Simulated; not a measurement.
A nudged elastic band was laid between two geometries of AlH4NO (7 atoms, charge 0, multiplicity 1).

All numbers below come from an electronic-structure code, RKS BHLYP-D4/def2-SVP.

```json
{
 "movable images": "5",
 "climbing image": "yes",
 "spring": "5.0 eV/Å²",
 "optimiser": "quadratic models (default)",
 "start path": "through a guess of the saddle point",
 "force threshold": "0.05 eV/Å",
 "iteration limit": "60",
 "end points": "relaxed"
}
```

Initial state:

```xyz
7
Properties=species:S:1:pos:R:3
Al 0.115 -0.264 0.253
H -0.041 -0.682 1.758
O 1.626 -0.050 -0.479
H 2.491 -0.147 -0.101
N -1.301 0.005 -0.751
H -2.254 -0.087 -0.443
H -1.275 0.274 -1.720
```

Final state:

```xyz
7
Properties=species:S:1:pos:R:3
Al -0.938 -0.287 0.977
H 1.832 -0.334 1.033
O 1.169 -0.032 0.411
H 1.336 -0.472 -0.426
N -1.226 -0.064 -0.801
H -2.142 -0.210 -1.202
H -0.671 0.446 -1.474
```

(1) Which bonds break or form, and what moves?

(2) Give the energies along the band, and the barrier.

(3) What is the geometry of the highest image?

The band took 11 iterations and about 110 core-seconds.

Results:

(1) Bonds broken: Al1–H2. Bonds formed: H2–O3.

(2) The forces met the threshold. The highest image is number 3 of 0 to 6, 3.46 eV above the first end and 1.48 eV above the last; the last end lies 1.98 eV above the first. Neighbouring images differ by up to 1.9 eV, so the band resolves the path poorly. A vibrational analysis at the climbing image gives one clearly imaginary mode, 1629i cm⁻¹: a first-order saddle point. The orbitals stay closed-shell, which can raise the energy where a bond breaks towards radicals; this wasn't checked here.

```csv
image,path coordinate (Å),energy (eV),Al1–H2 (Å),H2–O3 (Å)
0,0.00,0.00,1.57,2.86
1,0.66,0.21,1.56,2.68
2,1.32,1.51,1.57,2.09
3,1.97,3.46,1.69,1.34
4,2.56,2.24,2.20,0.97
5,3.14,2.01,2.63,0.96
6,3.73,1.98,2.77,0.96
```

(3) 
```xyz
7
Properties=species:S:1:pos:R:3
Al -0.341 -0.198 0.592
H 1.117 -0.457 1.412
O 1.445 0.108 0.237
H 2.051 -0.350 -0.356
N -1.405 -0.074 -0.818
H -2.396 -0.250 -0.829
H -1.110 0.269 -1.721
```

Run time: 110 s on 1 thread of Arm Neoverse V1, on a shared host, peak memory 0.12 GiB.
